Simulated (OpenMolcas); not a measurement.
# triplet BH: a chain of runs

We compute a single-point energy (UHF/6-31G**), then the energy (CASSCF(2,2)/6-31G**), then a single-point energy (CASPT2(2,2)/6-31G**), then the energy (SC-NEVPT2(2,2)/6-31G**), then the energy (MRCI(2,2)/6-31G**) of triplet BH. 

The results are computed with OpenMolcas 26.06.

### 1 The molecule

BH has 2 atoms, charge 0, and is taken as a triplet. As SMILES of the parent species, `[BH]`. The bond length is the one measured for the parent species. That shape belongs to the parent species and isn't relaxed for this state.

Bond lengths: B1–H2 1.232 Å.

### 2 The energy at UHF/6-31G(d,p) (spherical functions) (run 1)

Input file geom.xyz:

```xyz
2

B      0.000000     0.000000     0.000000
H      0.000000     0.000000     1.232400
```

Input file step1.input:

```
&GATEWAY
  BASLIB=$CurrDir
  COORD=geom.xyz
  BASIS=6-31Gss
  GROUP=NoSym

&SEWARD

&SCF
  UHF
  SPIN=3
  SCRAMBLE=0.25
  PRORBITALS=1 1
```

The basis set 6-31G** is read from a file made from the Basis Set Exchange's data (not shown).

Launch:

```
export MOLCAS_MEM=1860
pymolcas step1.input > step1.log
```

Log:

```text
--- Start Module: gateway ---
[...]
--- Stop Module: gateway /rc=_RC_ALL_IS_WELL_ ---
--- Start Module: seward ---
[...]
      Basis functions           19
--- Stop Module: seward /rc=_RC_ALL_IS_WELL_ ---
--- Start Module: scf ---
[...]
       Convergence after  15 Iterations
[...]
::    Total SCF energy                                -25.1067290859
[...]
      Total spin, S                                     1.0004395684
[...]
      Total electronic charge=    6.000000
      Total            charge=   -0.000000
[...]
      Dipole Moment (debye):
      Origin of the operator (angstrom)=    0.0000    0.0000    0.1034
                   X= -2.9310E-05               Y= -1.6632E-05               Z= -7.5059E-03           Total=  7.5059E-03
      Quadrupole Moment (debye*angstrom):
[...]
--- Stop Module: scf /rc=_RC_ALL_IS_WELL_ ---
[...]
```

It took 1.5 s on 1 thread of Arm Neoverse V2, shared host; peak memory 0.37 GiB.

### 3 The energy at CASSCF(2,2)/6-31G(d,p) (spherical functions) (run 2)

geom.xyz is that of step 2.

Input file step2.inp:

```
>>> EXPORT MOLCAS_PRINT=2

&GATEWAY
  BASLIB=$CurrDir
  COORD=geom.xyz
  BASIS=6-31Gss
  GROUP=NoSym

&SEWARD

&RASSCF
  FILEORB=$CurrDir/step1.UnaOrb
  SPIN=3
  NACTEL=2 0 0
  INACTIVE=2
  RAS2=2
  ORBLISTING=Nothing
  ORBAPPEAR=Compact
```

The basis set 6-31G** is read from a file made from the Basis Set Exchange's data (not shown).

Launch:

```
export MOLCAS_MEM=1860
pymolcas step2.inp > step2.log
```

Log:

```text
--- Start Module: gateway ---
[...]
--- Stop Module: gateway /rc=_RC_ALL_IS_WELL_ ---
--- Start Module: seward ---
[...]
      Basis functions           19
--- Stop Module: seward /rc=_RC_ALL_IS_WELL_ ---
--- Start Module: rasscf ---
[...]
      Number of active orbitals                  2
[...]
      Spin quantum number                      1.0
[...]
      Active orbitals                            2
[...]
      Number of CSFs                             1
[...]
      Number of root(s) required                 1
[...]
      Convergence after  7 iterations
[...]
      printout of CI-coefficients larger than  0.05 for root  1
      energy=     -25.105784
      conf/sym  11     Coeff  Weight
             1  uu   1.00000 1.00000
      Natural orbitals and occupation numbers for root  1
      sym 1:   1.000000   1.000000
      ************************************************************************************************************************
      *                                                    Final results                                                     *
[...]
::    RASSCF root number  1 Total energy:    -25.10578415
[...]
      Total electronic charge=    6.000000
      Total            charge=   -0.000000
[...]
      Dipole Moment (debye):
      Origin of the operator (angstrom)=    0.0000    0.0000    0.1034
                   X= -5.3073E-05               Y= -3.0406E-05               Z= -1.6086E-02           Total=  1.6086E-02
      Quadrupole Moment (debye*angstrom):
[...]
--- Stop Module: rasscf /rc=_RC_ALL_IS_WELL_ ---
[...]
```

Wall time 1.4 s (1 thread of Arm Neoverse V2, shared host); peak memory 0.37 GiB.

### 4 The energy at CASPT2(2,2)/6-31G(d,p) (spherical functions) (run 3)

geom.xyz is that of step 3.

Input file step3.inp:

```
>>> EXPORT MOLCAS_PRINT=2

&GATEWAY
  BasLib=$CurrDir
  Coord=geom.xyz
  Basis=6-31Gss
  Group=NoSym

&SEWARD

&RASSCF
  FileOrb=$CurrDir/step2.RasOrb
  Spin=3
  Nactel=2 0 0
  Inactive=2
  Ras2=2
  OrbListing=Nothing
  OrbAppear=Compact

&CASPT2
  Imaginary=0.1
  Frozen=1
```

The basis set 6-31G** is read from a file made from the Basis Set Exchange's data (not shown).

Launch:

```
export MOLCAS_MEM=1860
pymolcas step3.inp > step3.log
```

Log:

```text
--- Start Module: gateway ---
[...]
--- Stop Module: gateway /rc=_RC_ALL_IS_WELL_ ---
[...]
      Basis functions           19
[...]
--- Start Module: rasscf ---
[...]
      Number of active orbitals                  2
[...]
      Spin quantum number                      1.0
[...]
      Active orbitals                            2
[...]
      Number of CSFs                             1
[...]
      Number of root(s) required                 1
[...]
      Convergence after  4 iterations
[...]
      printout of CI-coefficients larger than  0.05 for root  1
      energy=     -25.105784
      conf/sym  11     Coeff  Weight
             1  uu   1.00000 1.00000
      Natural orbitals and occupation numbers for root  1
      sym 1:   1.000000   1.000000
      ************************************************************************************************************************
      *                                                    Final results                                                     *
[...]
::    RASSCF root number  1 Total energy:    -25.10578415
[...]
      Total electronic charge=    6.000000
      Total            charge=   -0.000000
[...]
      Dipole Moment (debye):
      Origin of the operator (angstrom)=    0.0000    0.0000    0.1034
                   X= -2.1459E-05               Y= -1.2286E-05               Z= -1.6091E-02           Total=  1.6091E-02
      Quadrupole Moment (debye*angstrom):
[...]
--- Stop Module: rasscf /rc=_RC_ALL_IS_WELL_ ---
--- Start Module: caspt2 ---
[...]
 ###    WARNING: User changed nr of frozen orbitals.                         ###
 ###############################################################################
[...]
      E2 (Variational):          -0.0412450241
      Total energy:             -25.1470291727
[...]
      Reference weight:           0.98359
[...]
::    CASPT2 Root  1     Total energy:    -25.14702917
[...]
--- Stop Module: caspt2 /rc=_RC_ALL_IS_WELL_ ---
[...]
```

It took 1.5 s on 1 thread of Arm Neoverse V2, shared host; peak memory 0.37 GiB.

### 5 A single-point energy at SC-NEVPT2(2,2)/6-31G(d,p) (spherical functions) (run 4)

geom.xyz is that of step 4.

Input file step4.inp:

```
* BH NEVPT2

&GATEWAY
  BASLIB = $CurrDir
  COORD = geom.xyz
  BASIS = 6-31Gss
  GROUP = NoSym

&SEWARD

&RASSCF
  FILEORB = $CurrDir/step2.RasOrb
  SPIN = 3
  NACTEL = 2 0 0
  INACTIVE = 2
  RAS2 = 2
  ORBLISTING = Nothing
  ORBAPPEAR = Compact

&CASPT2
  SC-NEVPT2
  FROZEN = 1
```

The basis set 6-31G** is read from a file made from the Basis Set Exchange's data (not shown).

Launch:

```
export MOLCAS_MEM=1860
pymolcas step4.inp > step4.log
```

Log:

```text
--- Start Module: gateway ---

                                              &GATEWAY

                       available to each process: 1.9 GB of memory, 1 thread

 Basis Set     1 Label: B.6-31GSS
 Basis set is read from library:.
 basistype.tbl is not found

 Basis Set     2 Label: H.6-31GSS
 Basis set is read from library:.
 basistype.tbl is not found

++    Symmetry information:
      ---------------------

                    Character Table for C1

                             E
                    a        1  x, y, xy, Rz, z, xz, Ry, yz, Rx, I
--

++    Basis set information:
      ----------------------

      Basis set label: B.6-31GSS.........

[... 153 lines left out ...]
                                         RASSCF iterations: Energy and convergence statistics
[... 19 lines left out ...]
      printout of CI-coefficients larger than  0.05 for root  1
[... 4 lines left out ...]
      Natural orbitals and occupation numbers for root  1
[... 10 lines left out ...]
      RASSCF energy for state  1                    -25.10578415
[... 13 lines left out ...]
      Von Neumann Entropy (Root   1) =  1.00000
[... 57 lines left out ...]
      Spin density orbitals for root   1 are written to the SPDORB.1 file
[... 74 lines left out ...]
 Compute H0 matrices for state    1
[... 4 lines left out ...]
********************************************************************************
  NEVPT2 EQUATION SOLUTION
--------------------------------------------------------------------------------
 ###############################################################################
 ###    Location: AixRd                                                      ###
 ###    File: LUCIEX                                                         ###
 ###    Premature abort while reading buffer from disk                       ###
 ###    End of file reached                                                  ###
 ###############################################################################

--- Stop Module: caspt2 /rc=-6 ---

.########################.
.# Non-zero return code #.
.########################.

    Timing: Wall=1.27 User=1.01 System=0.25
```

Wall time 1.5 s (1 thread of Arm Neoverse V2, shared host); peak memory 0.37 GiB.

The run ended with an error.

### 6 The energy at MRCI(2,2)/6-31G(d,p) (spherical functions) (run 5)

geom.xyz is that of step 5.

Input file step5.input:

```
* BH MRCI
>>> EXPORT MOLCAS_PRINT=2

&GATEWAY
 BASLIB = $CurrDir
 COORD = geom.xyz
 BASIS = 6-31Gss
 GROUP = NoSym

&SEWARD

&RASSCF
 FILEORB = $CurrDir/step2.RasOrb
 SPIN = 3
 NACTEL = 2 0 0
 INACTIVE = 2
 RAS2 = 2
 ORBLISTING = Nothing
 ORBAPPEAR = Compact

&MOTRA
 LUMORB
 FROZEN = 1

&GUGA
 ELECTRONS = 4
 SPIN = 3
 INACTIVE = 1
 ACTIVE = 2
 CIALL = 1

&MRCI
 SDCI
```

The basis set 6-31G** is read from a file made from the Basis Set Exchange's data (not shown).

Launch:

```
export MOLCAS_MEM=1860
pymolcas step5.input > step5.log
```

Log:

```text
--- Start Module: gateway ---
[...]
--- Stop Module: gateway /rc=_RC_ALL_IS_WELL_ ---
[...]
      Basis functions           19
[...]
      Number of active orbitals                  2
[...]
      Spin quantum number                      1.0
[...]
      Active orbitals                            2
[...]
      Number of CSFs                             1
[...]
      Number of root(s) required                 1
[...]
      Convergence after  4 iterations
[...]
      printout of CI-coefficients larger than  0.05 for root  1
      energy=     -25.105784
      conf/sym  11     Coeff  Weight
             1  uu   1.00000 1.00000
      Natural orbitals and occupation numbers for root  1
      sym 1:   1.000000   1.000000
      ************************************************************************************************************************
      *                                                    Final results                                                     *
[...]
::    RASSCF root number  1 Total energy:    -25.10578415
[...]
      Dipole Moment (debye):
      Origin of the operator (angstrom)=    0.0000    0.0000    0.1034
                   X= -2.1459E-05               Y= -1.2286E-05               Z= -1.6091E-02           Total=  1.6091E-02
      Quadrupole Moment (debye*angstrom):
[...]
      *** WARNING: Default frozen orbitals is overwritten by user input.
      *** Default values:   1
[...]
--- Start Module: guga ---
[...]
--- Stop Module: guga /rc=_RC_ALL_IS_WELL_ ---
--- Start Module: mrci ---
[...]
       (But an ACPF correction will be computed)
       USE THE DEFAULT ACPF G-VALUE GFAC=  0.50000000000000000
[...]
                      CI ENERGY:   -25.15911881
[...]
                ACPF CORRECTION:    -0.00091680
[...]
      Total electronic charge=    6.000000
      Total            charge=    0.000000
[...]
     ACPF CORRECTION:     -0.00091680
[...]
  CI State   1     Total energy:    -25.15911881     QDav:     -0.00186566     QACPF:     -0.00091680
[...]
--- Stop Module: mrci /rc=_RC_ALL_IS_WELL_ ---
[...]
```

Wall time 1.5 s (1 thread of Arm Neoverse V2, shared host); peak memory 0.37 GiB.

### 7 What came out

| quantity | value |
| --- | --- |
| run 1, UHF/6-31G**: total energy | -25.10673 Eh |
| run 1, UHF/6-31G**: dipole moment | 0.01 D |
| run 1, UHF/6-31G**: HOMO energy (highest over α and β) | -8.68 eV |
| run 1, UHF/6-31G**: LUMO energy (lowest over α and β) | 1.66 eV |
| run 1, UHF/6-31G**: ⟨S²⟩ | 2.001 |
| run 2, CASSCF(2,2)/6-31G**: total energy | -25.10578 Eh |
| run 2, CASSCF(2,2)/6-31G**: dipole moment (CASSCF density) | 0.02 D |
| run 3, CASPT2(2,2)/6-31G**: total energy | -25.14703 Eh |
| run 3, CASPT2(2,2)/6-31G**: dipole moment (CASSCF density) | 0.02 D |
| run 5, MRCI(2,2)/6-31G**: total energy | -25.15912 Eh |
| run 5, MRCI(2,2)/6-31G**: dipole moment (CASSCF density) | 0.02 D |
| run 4, SC-NEVPT2(2,2)/6-31G** | no result (crashed) |

1 of the 5 runs did not end normally.
